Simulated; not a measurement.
Saddle point of CH$_{4}$N$_{2}$O, closed shell (CH₄N₂O ([NH][C]([NH2])[OH]) → CH₄N₂O ([NH][C]([NH2])[OH]); bonds formed: H1–N5; bonds broken: H1–N2), PBE0-D4/def2-TZVP structure:

```xyz
8
angstrom
H -0.2994 -1.1228 0.8829
N -0.3183 -1.1951 -0.4461
C 0.0036 0.0454 -0.1672
O 0.2493 0.9845 -1.0780
N 0.0455 0.1507 1.1551
H -0.0309 -1.6256 -1.3145
H 0.6121 1.7606 -0.6399
H -0.2619 1.0022 1.6078
```

Energies are electronic, without zero-point energy. Barriers and step energies count from the start structure reached by relaxing down the imaginary mode; all methods use the PBE0-D4 structures, on which another method's saddle can fall below an end. Computed with an electronic-structure code (basis: def2-TZVPP, with def2-QZVPP for the basis limit); correlated methods freeze the cores. B3LYP uses VWN-RPA correlation. Extrapolation: Hartree–Fock as exp(−7.88 √X), correlation as X^−2.97.

```
      method  barrier (kcal/mol)  step energy (kcal/mol)
       SPW92               37.93                    1.67
      PBE-D4               41.86                    1.36
     BLYP-D4                   ?                    1.32
   r2SCAN-D4               45.58                    1.62
      B97M-V               48.53                    1.42
     PBE0-D4               46.03                    1.53
    B3LYP-D4               48.07                    1.50
  r2SCAN0-D4               48.26                    1.71
    BHLYP-D4                   ?                    1.65
CAM-B3LYP-D4                   ?                    1.59
     wB97X-V               48.96                    1.46
     wB97M-V               48.20                    1.38
      B2PLYP               48.27                    1.48
    PBE-QIDH               48.20                    1.57
  RPA on PBE               47.94                    0.92
          HF               61.09                    1.75
         MP2               47.32                    1.38
        CCSD               51.30                    1.06
     CCSD(T)               48.88                    1.00
```

(1) Fill in the withheld barriers. (To be estimated.)

No T1 diagnostic of these runs exceeds 0.016.

Results:

(1) Computed: BLYP-D4 45.00; CAM-B3LYP-D4 48.97; BHLYP-D4 53.01 kcal/mol. Each is the energy of the saddle less that of the start structure, by the same method.

For comparison, the barrier by CCSD(T) at an estimated basis limit (MP2 extrapolated from triple and quadruple zeta, plus CCSD(T) − MP2 in triple zeta) is 48.65 kcal/mol.

Labels in which every atom is bracketed show which atoms are joined, not bond orders.

For scale, one of the runs: CCSD(T)/def2-TZVPP, 180 basis functions, launched by `dft run in.yaml --threads 2 --pin off --events-out ev --progress --plain --max-ram 4352MiB`. Time: 61 s of wall clock on 2 CPU threads of an Arm Neoverse V1; the host was shared. Peak host memory: 1.9 GiB.
